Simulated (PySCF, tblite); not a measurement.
# C3H3NO: protonation

Aim: compute the protonation of C3H3NO (`c1cocn1`).

Programs: tblite 0.8.0 and PySCF 2.14.0, with routines of our own; each step states its level. All values are computed. Atoms count from 0.

### Step 1. The system as given

8 atoms, charge 0, multiplicity 1; geometry from: start built from the parent or by distance geometry.

### Step 2. Geometry optimisation with GFN2-xTB

Job settings and geometry (Å):

```
{"job": {"kind": "relax", "xc": "GFN2-xTB", "basis": "xTB"}, "charge": 0, "multiplicity": 1}
C     -0.834100    -0.540300     0.245400
C     -0.642800     0.767300    -0.217800
O      0.675300     0.902000    -0.354400
C      1.291500    -0.184500    -0.068300
N      0.365400    -1.103600     0.341700
H     -1.812300    -1.002500     0.479100
H     -1.422000     1.511600    -0.383000
H      2.397100    -0.331200    -0.091800
```

Command:

```sh
OMP_NUM_THREADS=1 python redox_run.py task.json out
```

One launch serves the whole session: the jobs run in the order shown.

What it wrote:

```text
step      E/eV     max force
  0    -405.66742    3.920
  1    -406.01066    1.362
  2    -406.06233    0.951
  3    -406.11852    0.295
  4    -406.12185    0.283
  5    -406.12617    0.234
  6    -406.13357    0.275
  7    -406.13678    0.166
  8    -406.13748    0.058
  9    -406.13759    0.030
 10    -406.13763    0.021
 11    -406.13764    0.007
```

Hardware: 1 thread of Arm Neoverse V1, shared host.

Relaxation path:

| step | energy from step 0 (eV) | largest force (eV/Å) |
| --- | --- | --- |
| 0 | 0.0000 | 3.9196 |
| 1 | -0.3432 | 1.3620 |
| 2 | -0.3949 | 0.9513 |
| 3 | -0.4511 | 0.2952 |
| 4 | -0.4544 | 0.2833 |
| 5 | -0.4588 | 0.2339 |
| 6 | -0.4662 | 0.2750 |
| 7 | -0.4694 | 0.1663 |
| 8 | -0.4701 | 0.0576 |
| 9 | -0.4702 | 0.0297 |
| 10 | -0.4702 | 0.0214 |
| 11 | -0.4702 | 0.0073 |

Distances of close pairs at the start and the end, largest changes first:

```
 bond  before (Å)  after (Å)  change (Å)
C3–N4       1.368      1.290      -0.077
O2–C3       1.281      1.337      +0.055
C3–H7       1.116      1.071      -0.044
C0–C1       1.400      1.359      -0.041
C0–H5       1.107      1.070      -0.037
C0–N4       1.329      1.365      +0.037
C1–H6       1.090      1.070      -0.020
C1–O2       1.332      1.350      +0.018
```

The next job starts from the end point, and lists it.

### Step 3. Vibrational analysis with GFN2-xTB

Job settings and geometry (Å):

```
{"job": {"kind": "ir", "xc": "GFN2-xTB", "basis": "xTB"}, "charge": 0, "multiplicity": 1}
C     -0.834243    -0.527338     0.240191
C     -0.660935     0.747155    -0.198400
O      0.661694     0.947736    -0.376187
C      1.228495    -0.214361    -0.036972
N      0.390803    -1.122617     0.335386
H     -1.732022    -1.052268     0.490113
H     -1.329249     1.555054    -0.410779
H      2.293572    -0.314534    -0.092482
```

What it wrote:

```text
mode    cm-1     km/mol
  1     613.5      1.14
  2     656.4     20.49
  3     765.3      3.98
  4     812.6      4.74
  5     844.6      3.18
  6     888.1     16.47
  7     909.8      9.19
  8    1038.6     46.04
  9    1070.0      1.88
 10    1131.6      6.10
 11    1153.2      8.32
 12    1172.1     29.40
 13    1316.2     22.71
 14    1452.9     61.80
 15    1539.8     41.21
 16    3187.1      2.65
 17    3188.5      0.98
 18    3203.2      9.39
ZPE 149.196  H(298)-E 161.118  G(298)-E 80.492 kJ/mol  S 270.42 J/(mol K)
```

Which atoms move in the most intense modes:

```
cm⁻¹  km/mol                               atoms
 656    20.5  N4 35 %, C3 28 %, H7 12 %, O2 11 %
 888    16.5           O2 38 %, C1 26 %, C0 13 %
1039    46.0  H6 34 %, H7 24 %, C3 16 %, C1 11 %
1172    29.4  H7 26 %, C3 24 %, O2 19 %, C0 17 %
1316    22.7           C0 34 %, N4 30 %, C1 10 %
1453    61.8           C1 35 %, C0 24 %, C3 22 %
1540    41.2  C3 31 %, N4 30 %, C0 19 %, C1 14 %
3203     9.4                    H5 61 %, H6 30 %
```

### Step 4. Optimising the geometry at PBE0-D3(BJ)/def2-SVP

Settings changed since step 3:

```diff
@@ -1,2 +1,2 @@
-{"job": {"kind": "ir", "xc": "GFN2-xTB", "basis": "xTB"}, "charge": 0, "multiplicity": 1}
+{"job": {"xc": "PBE0", "basis": "def2-SVP", "d3": "d3bj", "grid": 1, "kind": "geom"}, "charge": 0, "multiplicity": 1}
 C     -0.834243    -0.527338     0.240191
```

What it wrote:

```text
step   0  E = -245.61880675  max force = 0.013446
step   1  E = -245.61991513  max force = 0.002681
step   2  E = -245.61993673  max force = 0.000143
step   3  E = -245.61993703  max force = 0.000037
optimisation converged
```

Wall time 7.6 s (1 thread of Arm Neoverse V1, shared host); peak memory 0.35 GiB.

Step by step:

| step | energy from step 0 (eV) | largest force component (eV/Å) |
| --- | --- | --- |
| 0 | 0.0000 | 0.6914 |
| 1 | -0.0302 | 0.1379 |
| 2 | -0.0307 | 0.0074 |
| 3 | -0.0308 | 0.0019 |

Close pairs (by a distance rule), those that changed most:

```csv
bond,before (Å),after (Å),change (Å)
C0–H5,1.070,1.088,+0.019
C3–H7,1.071,1.089,+0.018
C1–H6,1.070,1.086,+0.016
C0–N4,1.365,1.379,+0.014
O2–C3,1.337,1.343,+0.006
C1–O2,1.350,1.354,+0.005
C3–N4,1.290,1.290,-0.001
C0–C1,1.359,1.359,+0.000
```

The final coordinates are the input of the step that follows.

```csv
at the end point,value
point group (found at 0.08 Å tolerance),Cs
"rotational constants (GHz, main isotopes)","10.182, 9.766, 4.985"
dipole moment (D),1.56
```

### Step 5. Harmonic vibrations (C₃H₃NO): PBE0-D3(BJ)/def2-SVP

Job settings and geometry (Å):

```
{"job": {"xc": "PBE0", "basis": "def2-SVP", "d3": "d3bj", "grid": 2, "kind": "hessian"}, "charge": 0, "multiplicity": 1}
C     -0.834591    -0.533258     0.248507
C     -0.669408     0.738183    -0.202775
O      0.657809     0.938413    -0.383392
C      1.232243    -0.223555    -0.032150
N      0.402467    -1.133716     0.350994
H     -1.755993    -1.052974     0.504497
H     -1.333106     1.566747    -0.431256
H      2.317175    -0.281008    -0.103766
```

What it wrote:

```text
coarse grid: 7272 points
cycle   1  E = -245.5411537779  dE =  9.871e-01  |g| = 4.332e-01  |ddm| = 3.190e+00
cycle   2  E = -245.5068898081  dE =  3.426e-02  |g| = 6.081e-01  |ddm| = 7.925e-01
cycle   3  E = -245.5814536870  dE = -7.456e-02  |g| = 5.152e-02  |ddm| = 4.616e-01
cycle   4  E = -245.5817819644  dE = -3.283e-04  |g| = 3.543e-02  |ddm| = 6.104e-02
cycle   5  E = -245.5820274364  dE = -2.455e-04  |g| = 9.020e-03  |ddm| = 3.139e-02
cycle   6  E = -245.5820430053  dE = -1.557e-05  |g| = 2.921e-03  |ddm| = 9.169e-03
cycle   7  E = -245.5820450482  dE = -2.043e-06  |g| = 7.321e-04  |ddm| = 3.085e-03
final grid: 71944 points
cycle   8  E = -245.6199466119  dE = -8.863e-06  |g| = 9.388e-03  |ddm| = 1.790e-02
cycle   9  E = -245.6199078989  dE =  3.871e-05  |g| = 1.679e-02  |ddm| = 1.786e-02
cycle  10  E = -245.6199636345  dE = -5.574e-05  |g| = 1.702e-03  |ddm| = 1.234e-02
cycle  11  E = -245.6199643307  dE = -6.962e-07  |g| = 3.127e-04  |ddm| = 1.623e-03
cycle  12  E = -245.6199643509  dE = -2.017e-08  |g| = 6.923e-05  |ddm| = 2.938e-04
cycle  13  E = -245.6199643519  dE = -1.069e-09  |g| = 1.400e-05  |ddm| = 6.808e-05
cycle  14  E = -245.6199643520  dE = -2.831e-11  |g| = 7.855e-06  |ddm| = 1.473e-05
converged SCF energy = -245.6199643520

mode    cm-1
  1     642.7
  2     678.5
  3     780.1
  4     855.1
  5     901.4
  6     928.6
  7     945.5
  8    1106.1
  9    1117.2
 10    1184.9
 11    1213.1
 12    1272.7
 13    1397.5
 14    1566.5
 15    1621.1
 16    3282.1
 17    3296.2
 18    3323.3
ZPE 156.188  H(298)-E 167.846  G(298)-E 87.535 kJ/mol  S 269.36 J/(mol K)
```

Run time: 55 s. Hardware: 1 thread of Arm Neoverse V1, shared host; peak memory 1.3 GiB.

Zero-point energy 156.19 kJ/mol (xTB gave 149.20).

### Step 6. Single point (C₃H₃NO): wB97X-D3(BJ)/def2-TZVP

Geometry: PBE0-D3(BJ)/def2-SVP.

Settings changed since step 5:

```diff
@@ -1,2 +1,2 @@
-{"job": {"xc": "PBE0", "basis": "def2-SVP", "d3": "d3bj", "grid": 2, "kind": "hessian"}, "charge": 0, "multiplicity": 1}
+{"job": {"kind": "sp", "xc": "wB97X", "basis": "def2-TZVP", "d3": "d3bj", "grid": 2}, "charge": 0, "multiplicity": 1}
 C     -0.834591    -0.533258     0.248507
```

What it wrote:

```text
coarse grid: 7272 points
cycle   1  E = -246.1929609061  dE =  1.233e+00  |g| = 5.247e-01  |ddm| = 2.272e+00
cycle   2  E = -246.2077194208  dE = -1.476e-02  |g| = 5.228e-01  |ddm| = 5.152e-01
cycle   3  E = -246.2539166281  dE = -4.620e-02  |g| = 3.847e-02  |ddm| = 2.352e-01
cycle   4  E = -246.2543466051  dE = -4.300e-04  |g| = 1.341e-02  |ddm| = 6.996e-02
cycle   5  E = -246.2544017362  dE = -5.513e-05  |g| = 4.190e-03  |ddm| = 2.528e-02
cycle   6  E = -246.2544082735  dE = -6.537e-06  |g| = 1.389e-03  |ddm| = 9.231e-03
final grid: 71944 points
cycle   7  E = -246.2446187049  dE = -3.655e-05  |g| = 5.652e-03  |ddm| = 3.091e-02
cycle   8  E = -246.2446161617  dE =  2.543e-06  |g| = 6.874e-03  |ddm| = 5.606e-03
cycle   9  E = -246.2446238760  dE = -7.714e-06  |g| = 4.321e-04  |ddm| = 3.055e-03
cycle  10  E = -246.2446239126  dE = -3.665e-08  |g| = 2.790e-04  |ddm| = 4.674e-04
cycle  11  E = -246.2446239311  dE = -1.852e-08  |g| = 5.284e-05  |ddm| = 2.051e-04
cycle  12  E = -246.2446239326  dE = -1.435e-09  |g| = 1.864e-05  |ddm| = 8.437e-05
converged SCF energy = -246.2446239326
```

It took 7.5 s on 1 thread of Arm Neoverse V1, shared host; peak memory 0.6 GiB.

The fields below are evaluated on a grid from the run's orbitals.

Frontier orbitals at wB97X/def2-TZVP, with the share of their density that lies nearest to each atom:

| orbital | energy (eV) | lies on |
| --- | --- | --- |
| HOMO | -9.65 | C1 34 %; C0, C3 about 23 % each; N4 7 % |
| LUMO | 2.07 | C3 25 %; C1 20 %; O2 17 % |

ELF in a plane through or near 8 of the atoms.

Ten even steps from ' ' (0.00) to '@' (1.00):
```
                                                        
                                                        
                      ....                              
                  ==**####==..      ::::..              
                ..##%%@@@@##::    ##@@@@%%..            
                ..**%%@@@@##==  ::@@@@@@@@++            
                  ++%%@@%%##**--**@@@@@@@@%%::          
          ....    ::**--%%++%%--==@@@@@@@@**..          
        --%%@@%%**==**%%######++%%**####++..            
      ..##@@@@@@@@==++--++::--******--                  
      ::%%@@@@@@@@++..==++::--******--                  
        ++@@@@@@##--++%%**####**##++**==::              
          ==++::  ..++++++**%%--==@@@@@@%%--            
                  ::##@@%%##==--%%@@@@@@@@**            
                  --**%%%%++..  ++@@@@@@@@--            
                  ::++##**--    --@@@@@@%%..            
                    ..::::        --++--                
                                                        
                                                        
                                                        
```
The map spans 9.9 Å across and 8.1 Å up, centred on the molecule. Atoms in the plane (x, y in Å): C0 (0.8, 0.7), C1 (0.8, -0.7), O2 (-0.5, -1.1), C3 (-1.2, 0.1), N4 (-0.5, 1.1), H5 (1.6, 1.4), H6 (1.5, -1.4), H7 (-2.3, 0.0).

On the surface of density 0.002 e/bohr³ the electrostatic potential runs from -1.66 V near N4 to 1.51 V near H6.

### Step 7. Geometry optimisation with GFN2-xTB

This step treats C₃H₄NO+, `c1coc[nH+]1`.

Job settings and geometry (Å):

```
{"job": {"kind": "relax", "xc": "GFN2-xTB", "basis": "xTB"}, "charge": 1, "multiplicity": 1}
C     -0.818300    -0.539400     0.243200
C     -0.680100     0.746800    -0.225800
O      0.675300     0.930800    -0.380200
C      1.229700    -0.208900    -0.052800
N      0.399200    -1.137600     0.362300
H     -1.767000    -1.054700     0.495700
H     -1.332700     1.572600    -0.442300
H      2.328600    -0.272000    -0.098700
H      0.263000    -1.819700    -0.423700
```

What it wrote:

```text
step      E/eV     max force
  0    -406.65478    3.636
  1    -406.95656    2.339
  2    -407.10996    1.890
  3    -407.45070    3.277
  4    -407.62054    1.727
  5    -407.85022    1.011
  6    -407.91996    1.875
  7    -407.97163    0.962
  8    -408.02022    0.754
  9    -408.05626    0.507
 10    -408.08803    0.640
 11    -408.13266    0.730
 12    -408.16347    0.450
 13    -408.17654    0.327
 14    -408.18236    0.238
 15    -408.18664    0.242
 16    -408.19027    0.190
 17    -408.19295    0.095
 18    -408.19381    0.060
 19    -408.19407    0.050
 20    -408.19432    0.040
 21    -408.19454    0.046
 22    -408.19469    0.040
 23    -408.19478    0.025
 24    -408.19484    0.020
 25    -408.19486    0.012
 26    -408.19487    0.006
```

Hardware: 1 thread of Arm Neoverse V1, shared host.

Step by step:

```
step  energy from step 0 (eV)  largest force (eV/Å)
   0                   0.0000                3.6359
   1                  -0.3018                2.3388
   2                  -0.4552                1.8904
   3                  -0.7959                3.2766
   4                  -0.9658                1.7267
   5                  -1.1954                1.0112
   6                  -1.2652                1.8747
   7                  -1.3168                0.9618
   8                  -1.3654                0.7543
   9                  -1.4015                0.5067
  10                  -1.4332                0.6396
  11                  -1.4779                0.7301
  12                  -1.5087                0.4499
  13                  -1.5218                0.3269
  14                  -1.5276                0.2376
  15                  -1.5319                0.2419
  16                  -1.5355                0.1903
  17                  -1.5382                0.0946
  18                  -1.5390                0.0595
  19                  -1.5393                0.0502
  20                  -1.5395                0.0396
  21                  -1.5398                0.0464
  22                  -1.5399                0.0398
  23                  -1.5400                0.0247
  24                  -1.5401                0.0204
  25                  -1.5401                0.0117
  26                  -1.5401                0.0057
```

Close pairs (by a distance rule), those that changed most:

| bond | before (Å) | after (Å) | change (Å) |
| --- | --- | --- | --- |
| C0–H5 | 1.109 | 1.072 | -0.037 |
| C1–O2 | 1.377 | 1.341 | -0.035 |
| N4–H8 | 1.050 | 1.015 | -0.035 |
| C3–H7 | 1.102 | 1.078 | -0.024 |
| O2–C3 | 1.309 | 1.293 | -0.016 |
| C0–C1 | 1.376 | 1.360 | -0.016 |
| C3–N4 | 1.313 | 1.323 | +0.010 |
| C0–N4 | 1.362 | 1.368 | +0.006 |

The next job starts from the end point, and lists it.

### Step 8. Vibrational analysis with GFN2-xTB

Job settings and geometry (Å):

```
{"job": {"kind": "ir", "xc": "GFN2-xTB", "basis": "xTB"}, "charge": 1, "multiplicity": 1}
C     -0.904433    -0.511544     0.077981
C     -0.665671     0.810395    -0.136363
O      0.655914     0.979753    -0.288700
C      1.228683    -0.174311    -0.177678
N      0.323336    -1.113034     0.045553
H     -1.820415    -1.043319     0.243981
H     -1.312469     1.666177    -0.196587
H      2.296617    -0.291285    -0.263327
H      0.496137    -2.104881     0.172934
```

What it wrote:

```text
mode    cm-1     km/mol
  1     607.1      0.07
  2     642.8     16.86
  3     774.6    127.28
  4     808.7     18.71
  5     824.5      0.10
  6     840.1     25.48
  7     867.3     11.44
  8     895.5      3.01
  9    1030.7     61.22
 10    1059.6     17.74
 11    1087.9      9.59
 12    1122.1      1.26
 13    1165.0     22.18
 14    1275.9      2.48
 15    1345.0      3.99
 16    1426.0     69.20
 17    1514.5     20.10
 18    3120.3     99.95
 19    3155.1     68.07
 20    3182.2     37.19
 21    3378.2    166.53
ZPE 180.175  H(298)-E 192.387  G(298)-E 111.190 kJ/mol  S 272.33 J/(mol K)
```

Which atoms move in the most intense modes:

| cm⁻¹ | km/mol | atoms |
| --- | --- | --- |
| 775 | 127.3 | H8 81 %, N4 16 % |
| 840 | 25.5 | H5 49 %, H6 30 %, C0 11 % |
| 1031 | 61.2 | H6 28 %, H7 24 %, H5 19 % |
| 1426 | 69.2 | C3 52 %, N4 19 %, C1 10 % |
| 3120 | 100.0 | H7 91 % |
| 3155 | 68.1 | H6 80 %, H5 11 % |
| 3182 | 37.2 | H5 80 %, H6 10 % |
| 3378 | 166.5 | H8 93 % |

### Step 9. Relaxing the molecule at PBE0-D3(BJ)/def2-SVP

This step treats C₃H₄NO+, `c1coc[nH+]1`.

Settings changed since step 8:

```diff
@@ -1,2 +1,2 @@
-{"job": {"kind": "ir", "xc": "GFN2-xTB", "basis": "xTB"}, "charge": 1, "multiplicity": 1}
+{"job": {"xc": "PBE0", "basis": "def2-SVP", "d3": "d3bj", "grid": 1, "kind": "geom"}, "charge": 1, "multiplicity": 1}
 C     -0.904433    -0.511544     0.077981
```

What it wrote:

```text
step   0  E = -245.96910370  max force = 0.014798
step   1  E = -245.96835926  max force = 0.011908
step   2  E = -245.96957684  max force = 0.008414
step   3  E = -245.96963154  max force = 0.015913
step   4  E = -245.97031411  max force = 0.005143
step   5  E = -245.97011283  max force = 0.009264
step   6  E = -245.97042972  max force = 0.000964
step   7  E = -245.97043943  max force = 0.000540
step   8  E = -245.97044092  max force = 0.000414
optimisation converged
```

It took 19 s on 1 thread of Arm Neoverse V1, shared host; peak memory 0.39 GiB.

Relaxation path: (the energy doesn't fall at every step)

```
step  energy from step 0 (eV)  largest force component (eV/Å)
   0                   0.0000                          0.7609
   1                   0.0203                          0.6123
   2                  -0.0129                          0.4327
   3                  -0.0144                          0.8183
   4                  -0.0329                          0.2645
   5                  -0.0275                          0.4764
   6                  -0.0361                          0.0496
   7                  -0.0363                          0.0278
   8                  -0.0364                          0.0213
```

Distances of close pairs at the start and the end, largest changes first:

```csv
bond,before (Å),after (Å),change (Å)
C1–O2,1.341,1.361,+0.020
C0–N4,1.368,1.384,+0.017
C0–H5,1.072,1.088,+0.016
C1–H6,1.074,1.088,+0.013
C3–H7,1.078,1.091,+0.013
C3–N4,1.323,1.315,-0.008
C0–C1,1.360,1.353,-0.007
N4–H8,1.015,1.020,+0.006
```

The end geometry stands in the next job.

| at the end point | value |
| --- | --- |
| point group (found at 0.08 Å tolerance) | Cs |
| rotational constants (GHz, main isotopes) | 9.670, 9.473, 4.785 |

### Step 10. Harmonic vibrations (C₃H₄NO+, c1coc[nH+]1): PBE0-D3(BJ)/def2-SVP

Job settings and geometry (Å):

```
{"job": {"xc": "PBE0", "basis": "def2-SVP", "d3": "d3bj", "grid": 2, "kind": "hessian"}, "charge": 1, "multiplicity": 1}
C     -0.857485    -0.349589     0.396452
C     -0.772440     0.577210    -0.585798
O      0.510652     0.594030    -1.038878
C      1.198561    -0.279029    -0.368939
N      0.418859    -0.873970     0.507509
H     -1.691163    -0.675375     1.014734
H     -1.479049     1.259746    -1.052187
H      2.259963    -0.441487    -0.560244
H      0.714957    -1.600559     1.160040
```

What it wrote:

```text
coarse grid: 7888 points
cycle   1  E = -245.8915319494  dE =  1.364e+00  |g| = 4.294e-01  |ddm| = 3.255e+00
cycle   2  E = -245.8348217343  dE =  5.671e-02  |g| = 7.000e-01  |ddm| = 8.526e-01
cycle   3  E = -245.9331560409  dE = -9.833e-02  |g| = 8.217e-02  |ddm| = 5.211e-01
cycle   4  E = -245.9341464752  dE = -9.904e-04  |g| = 4.011e-02  |ddm| = 8.759e-02
cycle   5  E = -245.9345122795  dE = -3.658e-04  |g| = 1.259e-02  |ddm| = 4.463e-02
cycle   6  E = -245.9345504105  dE = -3.813e-05  |g| = 2.444e-03  |ddm| = 1.196e-02
cycle   7  E = -245.9345517330  dE = -1.322e-06  |g| = 6.807e-04  |ddm| = 2.399e-03
final grid: 77312 points
cycle   8  E = -245.9704304033  dE = -1.258e-05  |g| = 8.697e-03  |ddm| = 1.714e-02
cycle   9  E = -245.9704039114  dE =  2.649e-05  |g| = 1.462e-02  |ddm| = 1.497e-02
cycle  10  E = -245.9704450310  dE = -4.112e-05  |g| = 1.501e-03  |ddm| = 9.995e-03
cycle  11  E = -245.9704455836  dE = -5.526e-07  |g| = 2.581e-04  |ddm| = 1.451e-03
cycle  12  E = -245.9704455969  dE = -1.332e-08  |g| = 9.121e-05  |ddm| = 2.601e-04
cycle  13  E = -245.9704455989  dE = -1.939e-09  |g| = 1.206e-05  |ddm| = 8.004e-05
cycle  14  E = -245.9704455989  dE = -3.604e-11  |g| = 2.520e-06  |ddm| = 1.251e-05
converged SCF energy = -245.9704455989

mode    cm-1
  1     627.3
  2     648.6
  3     771.7
  4     794.5
  5     896.5
  6     908.1
  7     919.8
  8     954.6
  9    1073.2
 10    1124.1
 11    1134.8
 12    1206.0
 13    1290.0
 14    1329.5
 15    1490.8
 16    1585.0
 17    1653.2
 18    3301.0
 19    3309.1
 20    3332.2
 21    3602.7
ZPE 191.120  H(298)-E 203.057  G(298)-E 122.181 kJ/mol  S 271.26 J/(mol K)
```

It took 70 s on 1 thread of Arm Neoverse V1, shared host; peak memory 1.3 GiB.

Zero-point energy 191.12 kJ/mol (xTB gave 180.18).

### Step 11. Single point (C₃H₄NO+, c1coc[nH+]1): wB97X-D3(BJ)/def2-TZVP

Geometry: PBE0-D3(BJ)/def2-SVP.

Settings changed since step 10:

```diff
@@ -1,2 +1,2 @@
-{"job": {"xc": "PBE0", "basis": "def2-SVP", "d3": "d3bj", "grid": 2, "kind": "hessian"}, "charge": 1, "multiplicity": 1}
+{"job": {"kind": "sp", "xc": "wB97X", "basis": "def2-TZVP", "d3": "d3bj", "grid": 2}, "charge": 1, "multiplicity": 1}
 C     -0.857485    -0.349589     0.396452
```

What it wrote:

```text
coarse grid: 7888 points
cycle   1  E = -246.5280911134  dE =  1.672e+00  |g| = 5.576e-01  |ddm| = 2.311e+00
cycle   2  E = -246.5513862691  dE = -2.330e-02  |g| = 5.595e-01  |ddm| = 6.332e-01
cycle   3  E = -246.6044433008  dE = -5.306e-02  |g| = 9.205e-02  |ddm| = 2.698e-01
cycle   4  E = -246.6058101562  dE = -1.367e-03  |g| = 3.329e-02  |ddm| = 6.621e-02
cycle   5  E = -246.6060415553  dE = -2.314e-04  |g| = 8.968e-03  |ddm| = 2.831e-02
cycle   6  E = -246.6060594023  dE = -1.785e-05  |g| = 2.547e-03  |ddm| = 7.344e-03
cycle   7  E = -246.6060614011  dE = -1.999e-06  |g| = 7.804e-04  |ddm| = 2.795e-03
final grid: 77312 points
cycle   8  E = -246.5942017898  dE = -3.727e-05  |g| = 4.421e-03  |ddm| = 3.288e-02
cycle   9  E = -246.5942009703  dE =  8.195e-07  |g| = 4.994e-03  |ddm| = 3.932e-03
cycle  10  E = -246.5942048943  dE = -3.924e-06  |g| = 3.749e-04  |ddm| = 2.107e-03
cycle  11  E = -246.5942049224  dE = -2.806e-08  |g| = 2.104e-04  |ddm| = 3.144e-04
cycle  12  E = -246.5942049323  dE = -9.909e-09  |g| = 3.904e-05  |ddm| = 1.294e-04
converged SCF energy = -246.5942049323
```

Wall time 5.6 s (1 thread of Arm Neoverse V1, shared host); peak memory 0.64 GiB.

(Part 1 of 3 ends here.)
